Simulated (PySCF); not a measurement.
Below is a simulated gas-phase O 1s photoelectron spectrum of 2-methoxyethanol, `COCCO`.

Every computed line was given a Gaussian of 0.6 eV full width at half maximum and an area set by the number of equivalent atoms; the highest printed point is 100. Method used: delta-SCF UKS SCAN, pcX-2 on the ionised atom, pcseg-1 elsewhere, spin-free X2C (PySCF 2.14.0).

(binding energy (eV), intensity): (537.7, 0), (537.8, 1), (537.9, 3), (538.0, 8), (538.1, 18), (538.2, 34), (538.3, 56), (538.4, 79), (538.5, 96), (538.6, 100), (538.7, 89), (538.8, 69), (538.9, 45), (539.0, 26), (539.1, 13), (539.2, 5), (539.3, 2), (539.4, 1), (539.5, 0)

Task: How many maxima does the curve show, and how many computed lines lie under it?

Result: The curve has 1 maximum (at 538.6 eV). Under it lie 2 lines from 2 inequivalent oxygen sites. At this width some lines have no maximum of their own.

Task: Decompose the envelope and assign each component. Numbering: `[CH3:1][O:2][CH2:3][CH2:4][OH:5]`.

Result: 
| position (eV) | relative area | line | atoms | environment |
| --- | --- | --- | --- | --- |
| 538.54 | 1 | O 1s | O5 | alcohol oxygen |
| 538.61 | 1 | O 1s | O2 | ether oxygen |

Task: What are the centre and the root-mean-square width of the whole band?

Result: The area-weighted mean of the lines is 538.58 eV. Their own spread about it is 0.03 eV (rms) and each Gaussian has σ = 0.6/2.355 = 0.25 eV; the variances add, which gives 0.26 eV.

Task: Above which line width would these two lines show one maximum?

Result: Two equal Gaussians merge once their distance is under 2σ = FWHM/1.177. With 0.07 eV between them that is a full width over 0.08 eV.

The 2 O 1s values lie within 0.07 eV of each other; Gaussian lines of 0.5 eV full width would blend them into one maximum.

The curve has no shake-up lines and no vibrational structure. Geometry: GFN2-xTB, one conformer, isolated molecule.

The values belong to the conformer `[CH3:1][O:2][CH2:3][CH2:4][OH:5]`: C1–O2–C3–C4 180°, O2–C3–C4–O5 -63°, H–O5–C4–C3 51°.

Time and hardware: the PySCF run behind this (13 atoms in its input) took 34 s of wall time on one thread (processor not recorded).
